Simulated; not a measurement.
`C#CCCS` + HCl → `C#CCCl` + CH₃SH at 400 K and 1 bar (substitution at a C–C bond).

Isolated molecules relaxed with PBE0-D4/def2-TZVP; ΔE leaves out vibrations. CBS: MP2 limit from def2 TZ/QZ plus the TZ coupled-cluster correction, frozen cores. This one scheme is used for every species. Each species was taken in one conformer, which may not be the lowest.

```csv
species,CCSD(T)/CBS energy (Eh),H − E (kJ/mol),S (J/(mol·K))
`C#CCCS`,-553.52820,253.1,359.1
HCl,-460.38127,29.6,195.4
`C#CCCl`,-575.66445,147.2,311.9
CH₃SH,-438.22835,138.7,269.4
```

H − E and S are ideal-gas, rigid-rotor, harmonic terms from PBE0-D4/def2-TZVP, for one conformer and one mirror image of each species. 1 Eh = 2625.50 kJ/mol, R = 8.31446 J/(mol·K).

Task: By hand: ΔE, ΔH, ΔS and ΔG.

Result: ΔE = (-575.66445) + (-438.22835) − (-553.52820) − (-460.38127) = 0.01667 Eh = 43.8 kJ/mol. Δ(H − E) = 147.2 + 138.7 − 253.1 − 29.6 = 3.2, so ΔH = 47.0 kJ/mol. ΔS = 311.9 + 269.4 − 359.1 − 195.4 = 26.8 J/(mol·K). ΔG = 47.0 − 400 × (26.8)/1000 = 36.3 kJ/mol.

Task: By hand: the equilibrium constant, and the temperature at which ΔG would vanish if ΔH and ΔS stayed fixed.

Result: log₁₀ K = −ΔG/(RT ln 10) = -4.7. ΔG = 0 at ΔH/ΔS = 1754 K.

ΔH outweighs TΔS. A doubt of 5 kJ/mol in ΔE shifts log₁₀ K by 0.7 here. Other conformers and mirror images would add mixing entropy, several J/(mol·K) or more a flexible species. These are equilibria of isolated gas molecules and say nothing of rates. Largest T1 diagnostic: 0.011 (customary marks: 0.02 for closed shells, 0.045 for open ones).

Wall-clock times of runs on species here (2 to 11 atoms): PBE0-D4/def2-TZVP relaxation (4 runs), 0.65 to 28 s each; PBE0-D4/def2-TZVP vibrational analysis (4 runs), 1.5 s to 2.4 min each. They ran on 2 to 4 threads of Intel Xeon 6975P-C or Intel Xeon Platinum 8581C (where recorded). Some hosts were shared, and the program was a development build.
